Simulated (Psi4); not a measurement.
# C2H2NO (SMILES [H]/N=C/[C]=O): UMP2/def2-TZVP (density fitting for correlation, ints tolerance 1e-06, sweep point 3)

What is the vertical ionisation energy of C2H2NO at UMP2/def2-TZVP (density fitting for correlation, ints tolerance 1e-06, sweep point 3)? 

Program for the calculation: Psi4 1.11.

4 further runs of the same task are left out: 4 set aside as unsound or not needed.

## (1) Starting point

C2H2NO: 6 atoms, total charge 0, spin state doublet. As SMILES, `[H]/N=C/[C]=O`. Geometry: relaxed at GFN2-xTB.

Bond lengths: N1–C2 1.309 Å, C2–C3 1.341 Å, C3–O4 1.162 Å, N1–H5 1.015 Å, C2–H6 1.103 Å. Angles: N1–C2–C3 126.8°, C2–C3–O4 173.2°, N1–C2–H6 124.5°, C3–C2–H6 108.7°, C2–N1–H5 112.8°.

## (2) The energy at UMP2/def2-TZVP (density fitting for correlation, ints tolerance 1e-06, sweep point 3)

The input, run.py:

```python
import psi4

psi4.set_memory('1600 MB')
psi4.set_num_threads(1)
psi4.core.set_output_file('run.log', False)

m = psi4.geometry("""
0 2
N     -0.563700     0.543180    -1.070720
C     -0.102090     0.136940     0.084740
C      0.750150    -0.876020     0.298290
O      1.477140    -1.724690     0.618240
H     -1.198900     1.330750    -0.986410
H     -0.362610     0.589830     1.055870
symmetry c1
""")

options = {'reference': 'uhf', 'puream': True, 'scf_type': 'direct', 'num_frozen_docc': 4, 'ints_tolerance': 1e-06, 'maxiter': 150}
psi4.set_options(options)

E = psi4.energy('mp2/def2-TZVP')
print(f'total energy {E:.8f} hartree = {E * 27.211386:.5f} eV')
```

Launch:

```sh
python run.py
```

run.log, shortened:

```text
[...]
  Running in c1 symmetry.
[...]
  Nuclear repulsion =   96.174411317368453
[...]
  Multiplicity = 2
[...]
  Nalpha       = 15
  Nbeta        = 14
[...]
    Number of basis functions: 136
[...]
   @DF-UHF iter   1:  -206.07637447304592   -8.35933e-01   3.79750e-03 ADIIS/DIIS
[...]
   @UHF iter  29:  -206.22207782988929   -7.98650e-12   7.06838e-09 DIIS
[...]
   @S^2 Observed:                8.582097841E-01
[...]
    Orbital Energies [Eh]
    ---------------------
    Alpha Occupied:
       1A    -20.644260     2A    -15.586463     3A    -11.385769
       4A    -11.292063     5A     -1.489971     6A     -1.248319
       7A     -1.022592     8A     -0.766466     9A     -0.718847
      10A     -0.692771    11A     -0.683606    12A     -0.600231
      13A     -0.555697    14A     -0.471650    15A     -0.336053
    Alpha Virtual:
      16A      0.092702    17A      0.157349    18A      0.167660
      19A      0.202051    20A      0.205291    21A      0.292910
      22A      0.309287    23A      0.335587    24A      0.369833
      25A      0.386967    26A      0.400331    27A      0.435776
[...]
  @UHF Final Energy:  -206.22207782988929
   => Energetics <=
    Nuclear Repulsion Energy =             96.1744113173684525
    One-Electron Energy =                -470.5549157858969238
    Two-Electron Energy =                 168.1584266386391562
    Total Energy =                       -206.2220778298892867
  UHF NO Occupations:
  HONO-2 :   13  A 1.9980727
  HONO-1 :   14  A 1.9501475
[...]
 Multipole Moments:
 ------------------------------------------------------------------------------------
     Multipole            Electronic (a.u.)      Nuclear  (a.u.)        Total (a.u.)
 ------------------------------------------------------------------------------------
 L = 1.  Multiply by 2.5417464519 to convert [e a0] to [Debye]
 Dipole X            :          1.6759881           -2.1901451           -0.5141570
 Dipole Y            :         -1.9841837            2.6924041            0.7082204
 Dipole Z            :          0.4857812            0.0858836            0.5716648
 Magnitude           :                                                    1.0453393
[...]
```

The script printed:

```text
total energy -206.91501071 hartree = -5630.44423 eV
```

It took 20 s on 1 thread of AMD EPYC 7R43 (Zen 3), shared host; peak memory 0.24 GiB.

## (3) The singlet cation at the same level

The input, c2h2no.py:

```python
import psi4

psi4.set_memory('1600 MB')
psi4.set_num_threads(1)
psi4.core.set_output_file('run.log', False)

molecule = psi4.geometry("""
1 1
N     -0.563700     0.543180    -1.070720
C     -0.102090     0.136940     0.084740
C      0.750150    -0.876020     0.298290
O      1.477140    -1.724690     0.618240
H     -1.198900     1.330750    -0.986410
H     -0.362610     0.589830     1.055870
symmetry c1
""")

psi4.set_options({
    'reference': 'rhf',
    'puream': True,
    'scf_type': 'direct',
    'num_frozen_docc': 4,
    'ints_tolerance': 1e-06,
    'maxiter': 60,
})

e, wfn = psi4.energy("mp2/def2-TZVP", molecule=molecule, return_wfn=True)
print('E =', round(e, 9))
```

Launch:

```sh
python c2h2no.py
```

run.log, shortened:

```text
[...]
  Running in c1 symmetry.
[...]
  Nuclear repulsion =   96.174411317368453
[...]
  Multiplicity = 1
[...]
  Nalpha       = 14
  Nbeta        = 14
[...]
    Number of basis functions: 136
[...]
   @DF-RHF iter   1:  -205.81121013342943   -5.70769e-01   3.34352e-03 ADIIS/DIIS
[...]
   @RHF iter  20:  -205.92523695164311   -3.95062e-12   6.69666e-09 DIIS
[...]
    Orbital Energies [Eh]
    ---------------------
    Doubly Occupied:
       1A    -20.968483     2A    -15.902440     3A    -11.721375
       4A    -11.583316     5A     -1.782432     6A     -1.511792
       7A     -1.300475     8A     -1.048106     9A     -0.998261
      10A     -0.964430    11A     -0.923948    12A     -0.888402
      13A     -0.741253    14A     -0.727447
[...]
  @RHF Final Energy:  -205.92523695164311
   => Energetics <=
    Nuclear Repulsion Energy =             96.1744113173684525
    One-Electron Energy =                -462.0749763454060144
    Two-Electron Energy =                 159.9753280763944758
    Total Energy =                       -205.9252369516431145
[...]
 Multipole Moments:
 ------------------------------------------------------------------------------------
     Multipole            Electronic (a.u.)      Nuclear  (a.u.)        Total (a.u.)
 ------------------------------------------------------------------------------------
 L = 1.  Multiply by 2.5417464519 to convert [e a0] to [Debye]
 Dipole X            :          1.4342585           -2.1901451           -0.7558867
 Dipole Y            :         -1.6992128            2.6924041            0.9931912
 Dipole Z            :          0.3956011            0.0858836            0.4814847
 Magnitude           :                                                    1.3377672
[...]
```

The script printed:

```text
E = -206.638312109
```

It took 13 s on 1 thread of AMD EPYC 7R43 (Zen 3), shared host; peak memory 0.24 GiB.

## (4) Results

At UMP2/def2-TZVP (density fitting for correlation, ints tolerance 1e-06, sweep point 3), 4 core orbitals frozen:

```
                                                                  quantity          value
                                              doublet C2H2NO: total energy  -206.91501 Eh
doublet C2H2NO: HOMO energy (Hartree–Fock orbitals) (highest over α and β)       -9.14 eV
 doublet C2H2NO: LUMO energy (Hartree–Fock orbitals) (lowest over α and β)        2.52 eV
               doublet C2H2NO: correlation energy (4 core orbitals frozen)     -692.9 mEh
                         doublet C2H2NO: ⟨S²⟩ of the reference determinant          0.858
                                              singlet cation: total energy  -206.63831 Eh
                       singlet cation: HOMO energy (Hartree–Fock orbitals)      -19.79 eV
                       singlet cation: LUMO energy (Hartree–Fock orbitals)       -6.62 eV
                     singlet cation: HOMO–LUMO gap (Hartree–Fock orbitals)       13.18 eV
               singlet cation: correlation energy (4 core orbitals frozen)     -713.1 mEh
                        vertical ionisation energy (to the singlet cation)       7.529 eV
```

In words: Removing an electron at fixed nuclei costs 7.53 eV (726 kJ/mol). Only the singlet of the ionised species was computed; a triplet could lie lower. ⟨S²⟩ (doublet C2H2NO) is 0.86 where a pure doublet has 0.75: the reference is spin-contaminated.
